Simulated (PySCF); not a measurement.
Molecule: `InChI=1S/C3H9N/c1-4(2)3/h1-3H3`.

Mapped SMILES: `[CH3:1][N:2]([CH3:3])[CH3:4]`; H(Xn) means a hydrogen on atom n.

Geometry PBE0-D3(BJ)/def2-SVP throughout; GIAO in PySCF 2.14, gas phase, one conformer, non-relativistic; equivalent atoms averaged; functional PBE0.

**Question.** How do the absolute shieldings σ depend on the basis set? (ppm; last column core-seconds on shared hosts with different chips, so compare them loosely)

**Answer.** 
```csv
basis set,functions,C1/C3/C4,N2,H(C1)/H(C3)/H(C4),core-s
STO-3G,29,194.9,299.9,31.31,1.7
6-31G,54,154.9,247.0,30.38,3.4
pcSseg-0,54,144.7,255.1,30.71,3.3
6-31G*,74,150.1,246.8,29.90,4.3
def2-SVP,101,149.1,249.7,29.45,5.8
cc-pVDZ,101,151.3,245.8,29.35,6.4
pcSseg-1,113,137.8,237.7,29.26,18
"6-311+G(2d,p)",162,140.7,233.8,29.38,11
aug-cc-pVDZ,173,150.4,244.0,29.17,13
def2-TZVP,178,139.8,236.2,29.37,12
IGLO-III,230,136.0,232.7,29.22,18
cc-pVTZ,246,140.9,235.6,29.21,21
pcSseg-2,270,135.7,234.0,29.10,26
```

**Question.** Which nucleus moves most, in ppm?

**Answer.** N2 (amine nitrogen): from 232.7 ppm with IGLO-III to 299.9 ppm with STO-3G. The smallest spread is 2.21 ppm, at H(C1)/H(C3)/H(C4). Proton shifts span only some 12 ppm, so a few tenths of a ppm matter as much there as several ppm in carbon.

**Question.** Taking the largest basis, pcSseg-2 (270 functions), as the yardstick, rank the others by their worst heavy-atom deviation.

**Answer.** IGLO-III 1.3 ppm (230 functions), pcSseg-1 3.7 ppm (113 functions), def2-TZVP 4.1 ppm (178 functions), 6-311+G(2d,p) 4.9 ppm (162 functions), cc-pVTZ 5.2 ppm (246 functions), 6-31G* 14.4 ppm (74 functions), aug-cc-pVDZ 14.7 ppm (173 functions), cc-pVDZ 15.5 ppm (101 functions), def2-SVP 15.7 ppm (101 functions), 6-31G 19.2 ppm (54 functions), pcSseg-0 21.1 ppm (54 functions), STO-3G 65.9 ppm (29 functions).

A small basis that lands close on one nucleus may do so by chance; judge by the trend and by all nuclei.

Hardware used for the timed runs behind this: one thread of Arm Neoverse V1 or Intel Xeon Platinum 8581C (where recorded). Some machines were shared with other jobs.
